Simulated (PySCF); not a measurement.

Aim: a comparison of 6 runs (B3LYP/STO-3G, PBE/STO-3G, r2SCAN/STO-3G, MP2/STO-3G, UMP2/STO-3G, UCCSD(T)/STO-3G) of SiO2 (silica). Input form: a Python script.

The calculation is run with PySCF 2.14.0.

## (1) Starting point

SiO2 has 3 atoms, charge 0, and is taken as a singlet. As SMILES, `O=[Si]=O`. One bond was lengthened or shortened from a relaxed shape.

Bond lengths: O1–Si2 1.807 Å, Si2–O3 1.506 Å. Angles: O1–Si2–O3 180.0°.

## (2) A single-point energy at B3LYP/STO-3G (run 1)

job.py reads:

```python
from pyscf import gto, dft

mol = gto.M(
    atom='''
O      1.582196     2.788278     1.176355
Si    -0.000019     0.000000     0.000000
O     -1.318519    -2.323626    -0.980314
''',
    basis='sto-3g',
    charge=0,
    spin=0,
    max_memory=1860,
    verbose=3,
    unit='bohr',
)

mf = dft.RKS(mol, xc='b3lyp')
mf.grids.level = 5
mf.conv_tol = 1e-10
mf.kernel()
if not mf.converged:
    mf = mf.newton().run(mf.mo_coeff, mf.mo_occ)

e_final = mf.e_tot
print('E = %.10f Eh' % e_final)
```

The run is started by

```sh
$ OMP_NUM_THREADS=1 python job.py
```

Log:

```text
converged SCF energy = -434.358502445191
E = -434.3585024452 Eh
```

Run time: 1.4 s. Hardware: 1 thread of AMD EPYC 9R45 (Zen 5), shared host; peak memory 0.19 GiB.

## (3) A single-point energy at PBE/STO-3G (run 2)

input.py reads:

```python
from pyscf import gto, dft

molecule = gto.M(
    atom=[
    ('O', (0.837262, 1.475493, 0.622500)),
    ('Si', (-0.000010, 0.000000, -0.000000)),
    ('O', (-0.697730, -1.229610, -0.518760)),
],
    basis='sto-3g',
    verbose=3,
    max_memory=1860,
    charge=0,
)

ks = dft.RKS(molecule, xc='pbe')
ks.grids.level = 5
ks.conv_tol = 1e-10
ks.kernel()
if not ks.converged:
    ks = ks.newton().run(ks.mo_coeff, ks.mo_occ)

e_tot = ks.e_tot
print('E(%s) = %.9f' % ('PBE', e_tot))
```

The run is started by

```sh
$ OMP_NUM_THREADS=1 python input.py
```

Log:

```text
converged SCF energy = -434.085626029382
E(PBE) = -434.085626029
```

Run time: 1.5 s. Hardware: 1 thread of AMD EPYC 9R45 (Zen 5), shared host; peak memory 0.19 GiB.

Runs 3 to 5 aren't shown in full; the table further down has their settings and results.

## (4) The energy at UCCSD(T)/STO-3G (run 6)

run.py reads:

```python
from pyscf import gto, scf, cc

molecule = gto.M(
    atom='''
O      1.582196     2.788278     1.176355
Si    -0.000019     0.000000     0.000000
O     -1.318519    -2.323626    -0.980314
''',
    unit='bohr',
    spin=0,
    max_memory=1860,
    verbose=4,
    basis='sto-3g',
)

hf = scf.UHF(molecule)
hf.conv_tol = 1e-10
hf.kernel()
if not hf.converged:
    hf = hf.newton().run(hf.mo_coeff, hf.mo_occ)
for _ in range(3):
    mo, _, stable, _ = hf.stability(return_status=True)
    if stable:
        break
    hf.kernel(hf.make_rdm1(mo, hf.mo_occ))

mycc = cc.CCSD(hf, frozen=7)
mycc.kernel()
e_t = mycc.ccsd_t()
energy = mycc.e_tot + e_t
print('E(%s) = %.9f' % ('CCSD(T)', energy))
```

The run is started by

```sh
$ OMP_NUM_THREADS=1 python run.py
```

Log:

```text
PySCF version 2.14.0

[INPUT] num. atoms = 3
[INPUT] num. electrons = 30
[INPUT] charge = 0
[INPUT] spin (= nelec alpha-beta = 2S) = 0
[INPUT] symmetry False subgroup None
[INPUT] Mole.unit = bohr
[INPUT] Symbol           X                Y                Z      unit          X                Y                Z       unit  Magmom
[INPUT]  1 O      0.837262066409   1.475493175310   0.622500257952 AA    1.582196000000   2.788278000000   1.176355000000 Bohr   0.0
[INPUT]  2 Si    -0.000010054367   0.000000000000   0.000000000000 AA   -0.000019000000   0.000000000000   0.000000000000 Bohr   0.0
[INPUT]  3 O     -0.697730206965  -1.229609925901  -0.518759828346 AA   -1.318519000000  -2.323626000000  -0.980314000000 Bohr   0.0

[... 104 lines left out ...]
converged SCF energy = -433.11437524087  <S^2> = 8.5789154e-11  2S+1 = 1
[... 84 lines left out ...]
converged SCF energy = -433.119073097636  <S^2> = 0.4766577  2S+1 = 1.7048844
[... 14 lines left out ...]
Init t2, MP2 energy = -0.166942394010988
[... 29 lines left out ...]
UCCSD converged
[... 2 lines left out ...]
E(CCSD(T)) = -433.339666096
```

Wall time 0.56 s (1 thread of AMD EPYC 9R45 (Zen 5), shared host); peak memory 0.12 GiB.

## (5) Overview of the runs

```csv
run,level,integration grid,frozen core orbitals,follow instability,energy (Eh),dipole moment (D) of the reference,HOMO energy (eV),LUMO energy (eV),wall time
1,B3LYP/STO-3G,5,–,–,-434.358502,0.42,-3.04,1.70,1.4 s
2,PBE/STO-3G,5,–,–,-434.085626,0.37,-1.85,0.63,1.5 s
3,r2SCAN/STO-3G,5,–,–,-434.314853,0.41,-2.17,0.85,1.8 s
4,MP2/STO-3G,–,7,–,-433.298626,0.37,-7.80,7.00,0.38 s
5,UMP2/STO-3G,–,7,yes,-433.286015,0.14,-7.30,7.23,0.48 s
6,UCCSD(T)/STO-3G,–,7,yes,-433.339666,0.14,-7.30,7.23,0.56 s
```

## (6) What came out

| quantity | value |
| --- | --- |
| run 6: total energy | -433.33967 Eh |
| run 6: dipole moment (Hartree–Fock density) | 0.14 D |
| run 6: HOMO energy (Hartree–Fock orbitals) | -7.30 eV |
| run 6: LUMO energy (Hartree–Fock orbitals) | 7.23 eV |
| run 6: HOMO–LUMO gap (Hartree–Fock orbitals) | 14.53 eV |
| run 6: correlation energy (7 core orbitals frozen) | -220.6 mEh |
| run 6: (T) correction | -29.16 mEh |
| run 6: ⟨S²⟩ of the reference determinant | 0.477 |
| run 6: T1 diagnostic | 0.092 |

In words: Among the runs that give it from their own density at one geometry, the dipole moment runs from 0.37 D (PBE/STO-3G) to 0.42 D (B3LYP/STO-3G). Totals of different functionals can't be ranked against each other. In run 6 the T1 diagnostic is large, so a single reference may not serve. In runs 1, 2, 3, 4, 5, 6 the basis is minimal, so dipoles, gaps and forces are rough. Spin contamination of the reference: run 5 ⟨S²⟩ = 0.48, run 6 ⟨S²⟩ = 0.48. All runs together took 6 s, the longest 1.8 s.
